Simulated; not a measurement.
`OC(O)Cl` and `OC(O)F` differ in one element.

PBE0-D4/def2-TZVP geometries, multiplicity 1. Each molecule was computed in one conformer, which needn't be the lowest.

| property | `OC(O)Cl` |
| --- | --- |
| zero-point energy (PBE0-D4/def2-TZVP) / kJ/mol | 126.0 |
| size of the dipole moment (ωB97M-V/def2-TZVPP) / D | 2.17 |
| HOMO energy (ωB97M-V/def2-TZVPP) / eV | -10.96 |
| HOMO–LUMO gap (ωB97M-V/def2-TZVPP) / eV | 13.22 |
| HOMO energy (PBE0/def2-TZVPP) / eV | -8.61 |
| LUMO energy (PBE/def2-TZVPP) / eV | -0.32 |

(1) Give the same properties after the change, and the shifts. (Estimate.)

Results:

(1) The program gave:
| property | `OC(O)F` | shift |
| --- | --- | --- |
| zero-point energy (PBE0-D4/def2-TZVP) / kJ/mol | 130.7 | 4.7 |
| size of the dipole moment (ωB97M-V/def2-TZVPP) / D | 2.13 | -0.04 |
| HOMO energy (ωB97M-V/def2-TZVPP) / eV | -11.55 | -0.59 |
| HOMO–LUMO gap (ωB97M-V/def2-TZVPP) / eV | 13.88 | 0.66 |
| HOMO energy (PBE0/def2-TZVPP) / eV | -9.06 | -0.45 |
| LUMO energy (PBE/def2-TZVPP) / eV | 0.05 | 0.37 |

With PBE0 the HOMO falls by 0.45 eV and the LUMO rises by 0.15 eV, so the gap widens by about 0.60 eV. PBE moves the HOMO by -0.24 eV and ωB97M-V by -0.59 eV. Dipoles are sizes alone; their direction can turn.

Positive LUMOs are unbound, so they and the gaps depend on the basis.

Wall times of runs on species here (7 atoms): PBE0-D4/def2-TZVPP single point (2 runs), 2.1 s each; B97M-V/def2-TZVPP single point (2 runs), 6.5 to 7 s each; PBE0-D4/def2-TZVP relaxation (2 runs), 15 to 17 s each; PBE0-D4/def2-TZVP vibrational analysis (2 runs), 60 to 63 s each. They ran on 2 threads of Arm Neoverse V1 or Arm Neoverse V2. The hosts were shared, and the program was a development build.
